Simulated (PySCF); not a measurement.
Choosing a molecule for a target property.

Each SMILES stands for a single optimised conformer of the isolated species, non-relativistic unless stated; the electronic structure was computed with PySCF and density fitting.

Dipoles, sizes and rotational constants follow the conformer. The torsions of the flexible species, by atom-mapped SMILES:
- `[F:1][CH2:2][SiH2:3][SiH3:4]`: F1–C2–Si3–Si4 -55°
- `[CH3:1][CH2:2][NH:3][SiH2:4][PH:5][SiH3:6]`: C1–C2–N3–Si4 -89°, C2–N3–Si4–P5 176°, N3–Si4–P5–Si6 -92°
- `[cH:1]1[n:2][n:3][c:4]([CH:5]2[CH2:6][CH2:7]2)[o:8]1`: N3–C4–C5–C6 145°
- `[CH2:1]=[CH:2][c:3]1[n:4][n:5][c:6]([CH3:7])[o:8]1`: C1–C2–C3–N4 180°
- `[NH2:1][C:2]([NH2:3])=[O:4]`: H–N1–C2–N3 -167°, H–N1–C2–N3 -19°, H–N3–C2–N1 -20°, H–N3–C2–N1 -167°
- `[SiH3:1][CH2:2][CH2:3][NH:4][SiH2:5][PH2:6]`: Si1–C2–C3–N4 -179°, C2–C3–N4–Si5 85°, C3–N4–Si5–P6 -176°, H–P6–Si5–N4 -141°, H–P6–Si5–N4 127°

(1) Wanted: static isotropic polarisability between 74 au and 110 au (CAM-B3LYP/def2-SVPD) and HOMO energy below -8 eV (CAM-B3LYP/def2-SVPD), at GFN2-xTB geometries. Which candidate meets both?
A. `C#C/C=C(\Cl)C#CC`
B. `NC(N)=O`
C. `FC[SiH2][SiH3]`
D. `C=Cc1nnc(C)o1`
E. `C=CC#CC#CCCl`
F. `c1nnc(C2CC2)o1`
G. `CCN[SiH2]P[SiH3]`

(2) Wanted: electronic spatial extent ⟨r²⟩ about the centre of nuclear charge between 1300 bohr² and 2000 bohr² (CAM-B3LYP/def2-SVPD) and lowest triplet excitation (Tamm–Dancoff) below 4 eV (TDA CAM-B3LYP/def2-SVPD), at GFN2-xTB geometries. Which candidate meets both?
A. `NC(=O)N`
B. `C=Cc1nnc(C)o1`
C. `C#C/C=C(\Cl)C#CC`
D. `c1nnc(C2CC2)o1`
E. `CCN[SiH2]P[SiH3]`
F. `FC[SiH2][SiH3]`
G. `[SiH3]CCN[SiH2]P`

(3) Wanted: dipole moment below 1 D (CAM-B3LYP/def2-SVPD) and smallest rotational constant below 1.1 GHz (GFN2-xTB), at GFN2-xTB geometries. Which candidate meets both?
A. `[SiH3]CCN[SiH2]P`
B. `C#C/C=C(\Cl)C#CC`
C. `Clc1ccc2c(c1)C2`
D. `n1c(oc(C=C)n1)C`
E. `O=C(N)N`
F. `FC[SiH2][SiH3]`
G. `c1nnc(C2CC2)o1`

(4) Wanted: HOMO–LUMO gap below 8.2 eV (CAM-B3LYP/def2-SVPD) and lowest singlet excitation below 4.4 eV (TDDFT CAM-B3LYP/def2-SVPD), at GFN2-xTB geometries. Which candidate meets both?
A. `C=CC#CC#CCCl`
B. `C=Cc1nnc(C)o1`
C. `Clc1ccc2c(c1)C2`
D. `CCN[SiH2]P[SiH3]`
E. `FC[SiH2][SiH3]`
F. `NC(N)=O`
G. `C#C/C=C(\Cl)C#CC`

## Answers

(1) D. Computed values:
| species | static isotropic polarisability | HOMO energy |
| --- | --- | --- |
| NC(N)=O | 34.4 au | -9.13 eV |
| c1nnc(C2CC2)o1 | 69.7 au | -8.87 eV |
| FC[SiH2][SiH3] | 71.3 au | -9.79 eV |
| C=Cc1nnc(C)o1 | 77.6 au | -8.46 eV |
| C#C/C=C(\Cl)C#CC | 107.7 au | -7.84 eV |
| CCN[SiH2]P[SiH3] | 114.8 au | -8.22 eV |
| C=CC#CC#CCCl | 117.3 au | -8.04 eV |

(2) C. Computed values:
```csv
species,electronic spatial extent ⟨r²⟩ about the centre of nuclear charge,lowest triplet excitation (Tamm–Dancoff)
NC(=O)N,244 bohr²,6.25 eV
FC[SiH2][SiH3],673 bohr²,6.45 eV
c1nnc(C2CC2)o1,893 bohr²,4.49 eV
C=Cc1nnc(C)o1,973 bohr²,3.32 eV
C#C/C=C(\Cl)C#CC,1571 bohr²,2.72 eV
CCN[SiH2]P[SiH3],1677 bohr²,5.38 eV
[SiH3]CCN[SiH2]P,2175 bohr²,5.62 eV
```

(3) A. Computed values:
```
         species  dipole moment  smallest rotational constant
[SiH3]CCN[SiH2]P         0.74 D                     0.509 GHz
  FC[SiH2][SiH3]         1.58 D                     1.856 GHz
 Clc1ccc2c(c1)C2         1.98 D                     0.958 GHz
C#C/C=C(\Cl)C#CC         2.25 D                     0.688 GHz
 n1c(oc(C=C)n1)C         3.66 D                     1.198 GHz
  c1nnc(C2CC2)o1         3.96 D                     1.354 GHz
         O=C(N)N         4.20 D                     5.481 GHz
```

(4) A. Computed values:
```csv
species,HOMO–LUMO gap,lowest singlet excitation
C#C/C=C(\Cl)C#CC,7.14 eV,4.72 eV
C=CC#CC#CCCl,7.42 eV,4.17 eV
C=Cc1nnc(C)o1,8.02 eV,5.26 eV
Clc1ccc2c(c1)C2,8.36 eV,5.12 eV
CCN[SiH2]P[SiH3],9.07 eV,5.85 eV
NC(N)=O,10.15 eV,6.71 eV
FC[SiH2][SiH3],10.55 eV,7.32 eV
```

Cost: 9 timed runs behind this (TDDFT CAM-B3LYP/def2-SVPD; inputs of 8 to 18 atoms) took 7.4 to 66 s of wall time each (median 44 s), on one thread of various Arm Neoverse and Intel Xeon processors (where recorded). Some hosts were shared, so the times are rough.
